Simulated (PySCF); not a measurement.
# BH4O− (SMILES [BH3-]O): QCISD(T)/STO-6G

Aim: the energy change on altering one bond length of BH4O− at QCISD(T)/STO-6G, from 2 runs. Input form: a Python script.

The calculation is run with PySCF 2.14.0.

7 further runs of the same task are left out: 7 set aside as unsound or not needed.

**1. The molecule**

The species is BH4O− (6 atoms), meant as a singlet with charge -1. As SMILES, `[BH3-]O`. The coordinates come from a GFN2-xTB relaxation.

Bond lengths: B1–O2 1.506 Å, B1–H3 1.247 Å, B1–H4 1.218 Å, B1–H5 1.247 Å, O2–H6 0.957 Å. Angles: B1–O2–H6 105.4°, O2–B1–H3 110.8°, O2–B1–H4 108.0°, O2–B1–H5 110.8°, H3–B1–H4 109.7°, H3–B1–H5 107.7°, H4–B1–H5 109.8°.

**2. A single-point energy at QCISD(T)/STO-6G**

File start.xyz:

```xyz
6

B     -0.074670    -0.173680    -0.316420
O     -0.013550     1.016190     0.603980
H      1.062740    -0.650510    -0.499740
H     -0.542300     0.195170    -1.379270
H     -0.789000    -1.072510     0.169030
H      0.356770     0.685330     1.422430
```

File input.py:

```python
# [BH3-]O
from pyscf import gto, scf, cc

mol = gto.M(
    atom='start.xyz',
    verbose=3,
    charge=-1,
    basis='sto-6g',
    spin=0,
    max_memory=1860,
)

calc0 = scf.RHF(mol)
calc0.conv_tol = 1e-10
calc0.kernel()
if not calc0.converged:
    calc0 = calc0.newton().run(calc0.mo_coeff, calc0.mo_occ)

mycc = cc.QCISD(calc0, frozen=2)
mycc.kernel()
e_t = mycc.qcisd_t()
etot = mycc.e_tot + e_t
print('Final energy', etot)
```

Launch:

```bash
OMP_NUM_THREADS=1 python input.py
```

The program printed:

```text
converged SCF energy = -101.390066211639
E(QCISD) = -101.4938509258046  E_corr = -0.1037847141657122
QCISD(T) correction = -0.000718113104593334
Final energy -101.49456903890922
```

Wall time 0.8 s (1 thread of Arm Neoverse V1, shared host); peak memory 0.1 GiB.

**3. The distorted shape at the same level**

File job.py:

```python
from pyscf import gto, cc

mol = gto.M(
    atom='''
B     -1.215804     0.122331    -0.424735
O     -1.100304     2.370860     1.314569
H      2.008288    -1.229286    -0.944372
H     -2.099497     0.819357    -2.433230
H     -2.565692    -1.576211     0.492633
H     -0.400501     1.745625     2.861215
''',
    unit='bohr',
    charge=-1,
    spin=0,
    verbose=4,
    basis='sto-6g',
    max_memory=1860,
)

hf = mol.RHF()
hf.conv_tol = 1e-10
hf.kernel()
if not hf.converged:
    hf = hf.newton().run(hf.mo_coeff, hf.mo_occ)

mycc = cc.QCISD(hf, frozen=2)
mycc.kernel()
e_t = mycc.qcisd_t()
etot = mycc.e_tot + e_t
print(f'total energy: {etot:.8f} hartree')
```

Launch:

```bash
OMP_NUM_THREADS=1 python job.py
```

The program printed:

```text
PySCF version 2.14.0

[... 58 lines left out ...]
converged SCF energy = -101.281956672102
[... 11 lines left out ...]
Init t2, MP2 energy = -101.373508891239  E_corr(MP2) -0.0915522191370016
[... 10 lines left out ...]
QCISD converged
[... 2 lines left out ...]
total energy: -101.41040528 hartree
```

Wall time 0.95 s (1 thread of Arm Neoverse V1, shared host); peak memory 0.12 GiB.

**4. What came out**

Level: QCISD(T)/STO-6G, 2 core orbitals frozen.

| quantity | value |
| --- | --- |
| first shape: total energy | -101.49457 Eh |
| first shape: HOMO energy (Hartree–Fock orbitals) | -0.55 eV |
| first shape: LUMO energy (Hartree–Fock orbitals) | 24.64 eV |
| first shape: HOMO–LUMO gap (to an unbound level, set by the basis) | 25.19 eV |
| first shape: correlation energy (2 core orbitals frozen) | -104.5 mEh |
| first shape: (T) correction | -0.72 mEh |
| first shape: T1 diagnostic | 0.007 |
| distorted shape: total energy | -101.41041 Eh |
| distorted shape: HOMO energy (Hartree–Fock orbitals) | 0.66 eV |
| distorted shape: LUMO energy (Hartree–Fock orbitals) | 18.17 eV |
| distorted shape: HOMO–LUMO gap (to an unbound level, set by the basis) | 17.50 eV |
| distorted shape: correlation energy (2 core orbitals frozen) | -128.4 mEh |
| distorted shape: (T) correction | -1.44 mEh |
| distorted shape: T1 diagnostic | 0.015 |
| energy change with the B1–H3 bond stretched from 1.247 to 1.870 Å | 2.290 eV |

**Reading.** With the B1–H3 bond stretched from 1.247 to 1.870 Å the energy rises by 2.29 eV (221 kJ/mol). The first shape isn't relaxed at this level, so the change isn't measured from a minimum. The minimal basis adds a large error of its own. Mulliken charges (first shape) of the mean-field density run from -0.46 on O2 to +0.08 on H6. The triples (first shape) make up 0.7 % of the correlation energy. The triples (distorted shape) make up 1.1 % of the correlation energy. The HOMO (distorted shape) lies at positive energy, 0.66 eV: the electron is unbound at this level or held by a compact basis; values depend on the basis.
